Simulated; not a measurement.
input.yaml

```yaml
crystal:
  periodic: [false, false, false]
  atoms:
    - { symbol: Mg, position_ang: [-0.0336, 0.0238, 0.5699] }
    - { symbol: H, position_ang: [-0.179, 2.2165, 0.0086] }
    - { symbol: C, position_ang: [1.3512, -1.4638, 1.1391] }
    - { symbol: H, position_ang: [-0.7873, 1.7651, -0.6237] }
    - { symbol: "N", position_ang: [-1.489, 0.818, -1.2689] }
    - { symbol: H, position_ang: [0.9189, -2.3113, 1.6632] }
    - { symbol: H, position_ang: [2.1291, -1.0363, 1.7676] }
    - { symbol: H, position_ang: [1.8186, -1.8329, 0.2257] }
    - { symbol: H, position_ang: [-1.2451, 0.8029, -2.2555] }
    - { symbol: H, position_ang: [-2.4839, 1.0179, -1.226] }
magnetization:
  spin_polarized: true
basis:
  gaussian: { orbitals: def2-SVP }
hamiltonian:
  xc: pbe0
  dispersion: d4
relax:
  f_tol: 0.15
  max_steps: 25
  restrain:
    - { distance: [0, 4], at: 2.12, k: 30.0 }
    - { distance: [3, 1], at: 0.62, k: 30.0 }
    - { distance: [0, 1], at: 3.02, k: 30.0 }
    - { distance: [3, 4], at: 2.32, k: 30.0 }
```

Command:

```bash
$ dft run input.yaml --threads 2 --pin off --max-ram 3072MiB --backend cpu --events-out ev --progress --plain --runs-dir out
```

Hardware: 2 threads of Intel(R) Xeon(R) 6975P-C (Granite Rapids) (shared host).

Roughly how long does this run take, and how much memory?

23 s, with a peak of 0.21 GiB, for 17 ionic steps.
